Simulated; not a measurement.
Reaction (substitution at a C–C bond): `C=C=C(F)CN` + `C#CN` → `C#CNCN` + `C=C=CF`

Isolated molecules relaxed with PBE0-D4/def2-TZVP; ΔE leaves out vibrations. CBS: MP2 limit from def2 TZ/QZ plus the TZ coupled-cluster correction, frozen cores. This one scheme is used for every species. Functionals use def2-TZVPP. Each species was taken in one conformer, which may not be the lowest.

| species | r2SCAN energy (Eh) |
| --- | --- |
| `C=C=C(F)CN` | -310.51000 |
| `C#CN` | -132.65968 |
| `C#CNCN` | -227.30092 |
| `C=C=CF` | -215.85969 |

Work out ΔE.

ΔE = (-227.30092) + (-215.85969) − (-310.51000) − (-132.65968) = 0.00907 Eh = +23.8 kJ/mol. CCSD(T)/CBS gives +25.3 kJ/mol.

Largest T1 diagnostic among the species: 0.013.

Wall times of runs on species here: CCSD(T)/def2-TZVPP single point (4 runs), 3.3 s to 5.4 min each. They ran on 2 to 4 threads of Arm Neoverse V1 or Arm Neoverse V2 (where recorded). Some shared hosts; development build.
